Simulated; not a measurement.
System: CF₃, net charge -1, singlet state. It need not be the lowest isomer of its formula. Whether it binds its extra electron was not tested at this geometry. 
Structure (B3LYP-D3(BJ)/def2-TZVP minimum search):
SMILES: F[C-](F)F
```xyz
4

C      0.0005    -0.0013     0.5550
F     -0.0165     1.2686    -0.1203
F      1.1064    -0.6197    -0.1258
F     -1.0903    -0.6480    -0.1239
```
Charge -1, spin multiplicity 1.

Basis-set convergence of Hartree-Fock and CCSD(T) correlation energies (hartree) with the program. Valence correlation only, unless marked. Spin-orbit coupling is left out. Non-relativistic. This anion needs diffuse functions, which these sets lack.

```
basis    functions       E(HF)  E(corr, CCSD(T))  rough core time
-------  ---------  ----------  ----------------  ---------------
cc-pVDZ          -  -336.14238          -0.71470       under 20 s
cc-pVTZ        120  -336.26104          -0.95375       under 20 s
cc-pVQZ        220  (withheld)        (withheld)             70 s
```

Problem. Complete the blanks.

Solution. 
- cc-pVQZ, E(HF): -336.29265
- cc-pVQZ, E(corr, CCSD(T)): -1.03923
